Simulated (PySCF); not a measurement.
Labels have come off several samples. The candidates:

A. benzyl fluoride (C1=CC=CC(CF)=C1)
B. `C=C/C=C(\C)C[SiH2]C=C`
C. SMILES CC#C/C=C(\[SiH3])C(C)C

Spectrum 1. 1H NMR (400 MHz, computed): δ 6.89 (m, 1H), 6.51 (m, 1H), 6.41 (m, 1H), 6.23 (m, 1H), 6.12 (d, 1H), 5.35 (m, 1H), 5.28 (m, 1H), 4.41 (m, 2H), 2.02 (s, 3H), 1.92 (t, 2H). 13C{1H} NMR (computed): δ 144.6 (C), 143.0 (CH2), 140.4 (CH), 139.7 (CH), 133.4 (CH), 120.4 (CH2), 30.4 (CH2), 20.4 (CH3).

Spectrum 2. 1H NMR (400 MHz, computed): δ 6.49 (s, 1H), 4.27 (s, 3H), 2.31 (sept, 1H), 2.24 (s, 3H), 1.10 (d, 6H). 13C{1H} NMR (computed): δ 163.7 (C), 128.5 (CH), 103.6 (C), 86.6 (C), 36.9 (CH), 25.1 (CH3), 6.1 (CH3).

Spectrum 3. 1H NMR (400 MHz, computed): δ 7.72 (m, 2H), 7.58 (m, 2H), 7.57 (m, 1H), 5.97 (m, 2H). 13C{1H} NMR (computed): δ 144.5 (C), 134.1 (CH), 132.4 (CH), 127.9 (CH), 86.8 (CH2).

PySCF 2.14 calculation with NMR shieldings at PBE0/pcSseg-1/GIAO and geometry from GFN2-xTB; non-relativistic, in vacuum, equivalent nuclei averaged, a single conformation.

Scale: 1H (σ = 31.72 ppm) and 13C (σ = 186.93 ppm) vs TMS (reference shieldings calculated alike). Splittings of carbon signals by F and P are missing where no couplings were computed. Where no couplings were computed, multiplicities follow the n + 1 count of equivalent neighbours, and m marks all less simple cases (inequivalent or close neighbours, rings, F or P nearby). Shifts are as computed. Against solution values, carbons near 30 ppm lie about +3 ppm off and those near 130 ppm about +5 ppm. Of 1211 compounds with measured shifts, 218 miss one by over three times the rms of a fit or turn the order of signals round; such compounds aren't used in these exercises.

Problem. Which spectrum belongs to which compound?

Solution. 1–B, 2–C, 3–A.

- Spectrum 1 (B): 8 13C signals; δC 144.6 is a fully substituted alkene carbon; δC 143.0 is a terminal =CH2 carbon.
- Spectrum 2 (C): 7 13C signals; δC 163.7 is a fully substituted alkene carbon; δC 128.5 is an alkene CH.
- Spectrum 3 (A): 5 13C signals; δC 134.1 is an aromatic CH; δC 132.4 is an aromatic CH.

Time and hardware: 3 timed runs behind this (PBE0/pcSseg-1 NMR shielding; inputs of 15 to 23 atoms) needed 38 to 93 s of wall time each, on one thread of Arm Neoverse N1 or Intel Xeon 6975P-C (where recorded). Some hosts were shared with other jobs, which can slow a run.
